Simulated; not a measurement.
A nudged elastic band was laid between two geometries of AlH3O + H4Si (10 atoms, charge 0, multiplicity 1).

Computed with RKS B3LYP-D4/6-31G* in the program.

```json
{
  "movable images": "7",
  "climbing image": "yes",
  "spring": "5.0 eV/Å²",
  "optimiser": "quadratic models (default)",
  "start path": "through a guess of the saddle point",
  "force threshold": "0.05 eV/Å",
  "iteration limit": "60",
  "end points": "relaxed"
}
```

Initial state:

```xyz
10
Properties=species:S:1:pos:R:3
Al 0.036 -0.264 0.368
O -0.237 -1.319 1.698
H -1.138 -1.565 1.944
H 1.548 -0.027 -0.022
H -1.194 0.236 -0.507
Si 0.138 3.071 1.048
H 1.160 3.722 1.903
H 0.565 3.046 -0.369
H -1.180 3.735 1.193
H -0.012 1.660 1.523
```

Final state:

```xyz
10
Properties=species:S:1:pos:R:3
Al 0.129 0.427 -0.007
O -0.202 -0.370 1.859
H -1.143 -0.361 2.103
H 1.563 -0.195 -0.324
H -1.184 -0.191 -0.677
Si 0.066 2.808 0.658
H 0.856 3.028 1.920
H 0.621 3.781 -0.331
H -1.306 3.304 0.999
H 0.285 0.064 2.580
```

Which bonds break or form, and what moves?

Bonds broken: Si6–H10. Bonds formed: Al1–Si6, O2–H10. AlH3O + H4Si becomes AlH7OSi.

Give the energies along the band, and the barrier.

The forces met the threshold. The highest image is number 4 of 0 to 8, 35.4 kcal/mol above the first end and 21.7 kcal/mol above the last; the last end lies 13.7 kcal/mol above the first. A vibrational analysis at the climbing image gives one clearly imaginary mode, 1331i cm⁻¹: a first-order saddle point. The orbitals stay closed-shell, which can raise the energy where a bond breaks towards radicals; this wasn't checked here.

```
image  path coordinate (Å)  energy (kcal/mol)  Si6–H10 (Å)  Al1–Si6 (Å)  O2–H10 (Å)
    0                 0.00                0.0         1.50         3.41        2.99
    1                 0.56                0.4         1.49         3.36        2.74
    2                 1.13                2.4         1.49         3.24        2.40
    3                 1.69               12.2         1.54         2.96        1.89
    4                 2.26               35.4         1.90         2.70        1.26
    5                 2.80               23.5         2.36         2.54        1.00
    6                 3.33               15.9         2.80         2.48        0.97
    7                 3.87               13.9         3.09         2.47        0.97
    8                 4.39               13.7         3.36         2.47        0.97
```

What is the geometry of the highest image?


```xyz
10
Properties=species:S:1:pos:R:3:forces:R:3
Al 0.157 0.152 0.098 0.01 0.01 -0.04
O -0.165 -0.353 1.873 -0.01 -0.02 0.04
H -1.075 -0.626 2.083 0.00 0.00 0.00
H 1.640 -0.116 -0.370 0.01 0.00 0.00
H -1.136 0.034 -0.813 0.00 0.00 0.00
Si 0.074 2.662 1.079 0.00 -0.01 0.00
H 1.039 3.244 2.053 0.01 0.00 0.00
H 0.540 3.081 -0.283 -0.01 0.00 0.00
H -1.251 3.314 1.288 0.00 0.00 0.01
H -0.137 0.903 1.773 0.00 0.01 0.00
```

What are the harmonic wavenumbers there?

1331i, 87, 212, 274, 333, 365, 429, 451, 542, 611, 687, 737, 776, 897, 932, 946, 1215, 1597, 1938, 1974, 2180, 2222, 2235, 3736 cm⁻¹.

Run time: 4.7 min on 1 thread of Intel(R) Xeon(R) Platinum 8488C (Sapphire Rapids), on a shared host, peak memory 0.15 GiB.
